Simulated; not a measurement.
**Redistribution: C3H7Cl + C2H4S → C3H8S + C2H3Cl**

Species: C3H7Cl (2-chloropropane) `CC(C)Cl`, singlet; C2H4S `C=CS`, singlet; C3H8S (2-propanethiol) `CC(C)S`, singlet; C2H3Cl `C=CCl`, singlet. The partners trade Cl for SH; both sit on C, so the bond types are kept.

Shapes, held fixed at every level: PBE0-D4/def2-TZVP. Flexible molecules stand in one conformer, not always the lowest. Programs: an electronic-structure code. Electronic energies: no zero-point or thermal term.

| level | kind | ΔE (kJ/mol) | less CCSD(T)/CBS estimate |
| --- | --- | --- | --- |
| HF/def2-TZVPP | Hartree–Fock | +16.3 | +4.1 |
| PBE0-D4/def2-TZVPP | global hybrid | +13.1 | +0.9 |
| wB97X-V/def2-TZVPP | range-separated hybrid | +12.2 | 0.0 |
| B2PLYP/def2-TZVPP | double hybrid | +14.1 | +1.9 |
| MP2/def2-TZVPP | perturbation theory | +11.0 | -1.2 |
| CCSD(T)/def2-TZVPP | coupled cluster or CI | +11.2 | -1.0 |
| CCSD/def2-TZVPP | coupled cluster or CI | +11.5 | -0.7 |
| CCSD(T)/CBS estimate | coupled cluster or CI | +12.2 | 0.0 |

The highest level, CCSD(T)/CBS estimate, gives ΔE = +12.2 kJ/mol; the levels span +11.0 to +16.3. The column of differences is taken from that level and isn't an error. No measured value is set beside it here. The CBS estimate extrapolates MP2 from def2-TZVPP and def2-QZVPP and adds CCSD(T) − MP2 in the triple-zeta set, cores frozen.

Cost: 19 of the runs behind this (inputs of 6 to 12 atoms) took 0.6 s to 6.8 min of wall time each (median 4.1 s), on 2 to 4 threads of various AMD EPYC, Arm Neoverse and Intel Xeon processors (where recorded). Some hosts were shared, so the times are rough. The program was a development build.
